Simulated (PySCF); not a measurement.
# Which basis set comes closest?

Molecule: `CC(C)[N+](=O)[O-]`, C3H7NO2.

Atoms are numbered as in `[CH3:1][CH:2]([CH3:3])[N+:4](=[O:5])[O-:6]`; H(Xn) means a hydrogen on atom n.

Geometry PBE0-D3(BJ)/def2-SVP throughout; GIAO in PySCF, gas phase, one conformer, non-relativistic; equivalent atoms averaged; functional PBE0.

Reference values (measured; solution, not stated per compound (mostly CDCl3 or CCl4); Pretsch, Buehlmann, Badertscher, Structure Determination of Organic Compounds, 4th ed. (2009)): δ(C2) = 78.8 ppm, δ(C1/C3) = 20.8 ppm, δ(H(C2)) = 4.44 ppm, δ(H(C1)/H(C3)) = 1.53 ppm. Computed shifts are taken against TMS, calculated as an isolated molecule at each level.

**Question.** How do the basis sets STO-3G, 6-31G, 6-31G*, def2-SVP, 6-311+G(2d,p), def2-TZVP perform against the reference? Times are CPU seconds on 1 thread of an Arm Neoverse V1, shared host.

**Answer.** 
| basis set | functions | C2 | C1/C3 | H(C2) | H(C1)/H(C3) | mean abs. error C | mean abs. error H | core-s |
| --- | --- | --- | --- | --- | --- | --- | --- | --- |
| STO-3G | 37 | 62.5 | 22.9 | 3.74 | 1.38 | 9.2 | 0.43 | 3.1 |
| 6-31G | 68 | 79.1 | 22.1 | 4.50 | 1.66 | 0.8 | 0.09 | 5.9 |
| 6-31G* | 98 | 74.9 | 20.6 | 4.27 | 1.38 | 2.0 | 0.16 | 8 |
| def2-SVP | 119 | 76.7 | 20.5 | 4.03 | 1.27 | 1.2 | 0.34 | 9.7 |
| 6-311+G(2d,p) | 204 | 80.4 | 21.6 | 4.57 | 1.37 | 1.2 | 0.14 | 21 |
| def2-TZVP | 228 | 81.5 | 22.2 | 4.52 | 1.37 | 2.1 | 0.12 | 26 |

For 13C the closest is 6-31G (0.8 ppm) and the furthest STO-3G (9.2 ppm).

For 1H the closest is 6-31G (0.09 ppm, with def2-TZVP practically level) and the furthest STO-3G (0.43 ppm). Where a smaller basis beats a larger one, errors probably cancel. One molecule is a small sample, and vibrational and solvent effects are absent from the calculation.

A small basis that lands close on one nucleus may do so by chance; judge by the trend and by all nuclei.
